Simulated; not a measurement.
Input file:

```yaml
crystal:
  periodic: [false, false, false]
  atoms:
    - {symbol: B, position_ang: [0.000000, -0.081894, 0.000000]}
    - {symbol: H, position_ang: [0.000000, 0.439190, -1.091073]}
    - {symbol: H, position_ang: [0.000000, 0.439190, 1.091073]}
basis:
  gaussian: {orbitals: "6-31++G**"}
magnetization: {spin_polarized: false, initial_magnetization: 1}
correlation: {method: ccsdt, electrons: outside_noble_gas}
accuracy: high
scf: {lower_state_search: light}
output: {forces: true}
```

```sh
$ dft run in.yaml --threads 1 --pin off --events-out ev --progress --plain --max-ram 2393MiB
```

The program prints:

```
568 factors; integrals over basis functions are off by at most 3.0e-9 eV
mean field evaluation 1: about -700.0357 eV, gradient 8.8e0 eV
mean field evaluation 2: about -700.0358 eV, gradient 8.8e0 eV
mean field evaluation 4: about -700.7441 eV, gradient 3.7e-1 eV
mean field evaluation 8: about -700.7461 eV, gradient 6.8e-4 eV
mean field evaluation 16: about -700.7454 eV, gradient 1.6e-1 eV
mean field evaluation 32: about -699.3099 eV, gradient 4.0e-3 eV
mean field -700.74613430 eV, -25.7519454526 hartree, gradient 2.2e-8 eV, S^2 0.750000; 3 other end points of the search recorded, 0 dependent functions left out
determinant -700.74613430 eV, -25.7519454526 hartree, with singles and doubles -703.10543282 eV, -25.8386480741 hartree
determinant -699.30991581 eV, -25.6991653968 hartree, with singles and doubles -701.88242454 eV, -25.7937033488 hartree
1 core orbitals not correlated: weight in the atoms' cores, before any rotation towards them, 1.000 or more for the frozen orbitals, at most 0.000 for the correlated occupied ones
reference -700.74613430 eV, -25.7519454526 hartree; 3, 2 occupied and 27, 28 virtual orbitals, 568 factors
second order -1.84513080 eV of doubles, -0.01963019 eV of singles
cycle   1  -2.21224764 eV  change   -3.5e-1 eV  update   4.2e-2
cycle   2  -2.37460822 eV  change   -1.6e-1 eV  update   1.7e-2
cycle   3  -2.38432887 eV  change   -9.7e-3 eV  update   5.3e-3
cycle   4  -2.38653183 eV  change   -2.2e-3 eV  update   2.0e-3
cycle   5  -2.38585640 eV  change    6.8e-4 eV  update   6.3e-4
cycle   6  -2.38593955 eV  change   -8.3e-5 eV  update   2.0e-4
cycle   7  -2.38607810 eV  change   -1.4e-4 eV  update   8.1e-5
cycle   8  -2.38606540 eV  change    1.3e-5 eV  update   2.9e-5
cycle   9  -2.38604978 eV  change    1.6e-5 eV  update   1.1e-5
cycle  10  -2.38605198 eV  change   -2.2e-6 eV  update   4.1e-6
cycle  11  -2.38605391 eV  change   -1.9e-6 eV  update   1.5e-6
cycle  12  -2.38605383 eV  change    7.3e-8 eV  update   5.7e-7
cycle  13  -2.38605337 eV  change    4.6e-7 eV  update   2.6e-7
cycle  14  -2.38605325 eV  change    1.2e-7 eV  update   8.8e-8
cycle  15  -2.38605328 eV  change   -2.6e-8 eV  update   3.2e-8
cycle  16  -2.38605329 eV  change   -1.1e-8 eV  update   1.5e-8
cycle  17  -2.38605330 eV  change   -1.2e-8 eV  update   1.2e-8
cycle  18  -2.38605331 eV  change   -3.5e-9 eV  update   4.4e-9
cycle  19  -2.38605331 eV  change   -1.3e-9 eV  update   1.6e-9
cycle  20  -2.38605331 eV  change   5.4e-10 eV  update  6.2e-10
cycle  21  -2.38605331 eV  change   3.6e-10 eV  update  2.1e-10
the calculation of the forces begins
Total energy: -703.13218760 eV, -25.8396312943 hartree
Atom 0 at     0.000000    -0.081894     0.000000 Å, force     0.000000     0.400934     0.000000 eV/Å
Atom 1 at     0.000000     0.439190    -1.091073 Å, force    -0.000000    -0.200467     0.522302 eV/Å
Atom 2 at     0.000000     0.439190     1.091073 Å, force    -0.000000    -0.200467    -0.522302 eV/Å
Dipole moment:    -0.000000     0.089147    -0.000000 e Å
```

Forces (eV/Å):
```
B    0.000  0.401  0.000
H    0.000 -0.200  0.522
H    0.000 -0.200 -0.522
```

Ran on 1 thread of Intel Xeon, shared host: 8 s wall, 0.22 GiB peak host memory.
